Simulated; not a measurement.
Input:

Input:
```yaml
crystal:
  periodic: [false, false, false]
  atoms:
    - {symbol: C, position_ang: [0.00575354, -0.03552025, 0.75246457]}
    - {symbol: N, position_ang: [0.03366111, 1.16674307, 0.00974039]}
    - {symbol: C, position_ang: [-0.00147393, -0.04028292, -0.72500896]}
    - {symbol: H, position_ang: [-0.90432070, -0.25270490, 1.30214331]}
    - {symbol: H, position_ang: [-0.91666520, -0.26108593, -1.26471916]}
    - {symbol: H, position_ang: [0.90829787, -0.30066341, 1.29345664]}
    - {symbol: H, position_ang: [0.89599398, -0.30865526, -1.27281266]}
basis:
  gaussian:
    orbitals: def2-TZVP
hamiltonian:
  xc: b3lyp
  dispersion: d3bj
magnetization: {spin_polarized: true, initial_magnetization: 1}
relax: {f_tol: 0.002, max_steps: 150}
```

Problem. Predict the final energy.

Solution. -133.32634 Eh (B3LYP-D3(BJ)/def2-TZVP). The basis has 117 functions.

It need not be the lowest isomer of its formula.
